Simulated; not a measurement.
# A barrier at the coupled-cluster level

Start structure (CH8NSi, doublet), relaxed at PBE0-D4/def2-TZVP:

H1  (0.805, -0.501, -1.262)
C2  (0.938, 0.586, -1.363)
N3  (0.353, 1.385, -0.302)
Si4  (-1.331, -1.182, 1.347)
H5  (0.507, 0.887, -2.321)
H6  (2.010, 0.787, -1.418)
H7  (-0.647, 1.242, -0.238)
H8  (0.751, 1.153, 0.599)
H9  (-2.331, -2.179, 1.811)
H10  (-0.187, -1.845, 0.670)
H11  (-0.868, -0.332, 2.476)
(Å)

The step: CH₅N ([CH3][NH2]) + SiH₃ → CH₄N ([CH2][NH2]) + SiH₄; bonds formed: H1–Si4; bonds broken: H1–C2. Computed with an electronic-structure code (basis: def2-TZVPP and def2-QZVPP); correlated methods freeze the cores; orbitals are unrestricted. Extrapolation: Hartree–Fock as exp(−7.88 √X), correlation as X^−2.97. Energies below are by CCSD(T) at an estimated basis limit (MP2 extrapolated from triple and quadruple zeta, plus CCSD(T) − MP2 in triple zeta).

(1) What are the electronic barrier and the energy of the step, from the start structure to the end structure? (An estimate is asked for; the value comes from the calculation.)

T1 diagnostic: at most 0.017. ⟨S²⟩ of the unrestricted Hartree–Fock references: 0.75 to 0.78 (a pure state has 0.75).

## Answers

(1) The calculation gives: Barrier 69.9 kJ/mol; step energy 11.0 kJ/mol (uphill); reverse barrier, their difference, 58.9 kJ/mol. Barrier and step energy count from the start structure, the reverse barrier from the end structure.

The saddle point: One imaginary mode of 1154i cm⁻¹.
```csv
pair,start (Å),saddle (Å),end (Å)
H1–Si4,3.44,1.68,1.48
H1–C2,1.10,1.51,3.09
```

Zero-point energy (harmonic, PBE0-D4): ZPE is 227.0 kJ/mol at the start and 211.3 kJ/mol at the saddle, so the barrier goes from 69.9 to 54.2 kJ/mol.

Radical steps of this kind take place in plasma deposition and etching.

Labels in which every atom is bracketed show which atoms are joined, not bond orders.

For scale, one of the runs: CCSD(T)/def2-TZVPP, 216 basis functions, launched by `dft run in.yaml --threads 4 --pin off --events-out ev --progress --plain --max-ram 9574MiB`. Time: 2.8 min of wall clock on 4 CPU threads of an Arm Neoverse V1; the host was shared. Peak host memory: 8.2 GiB.
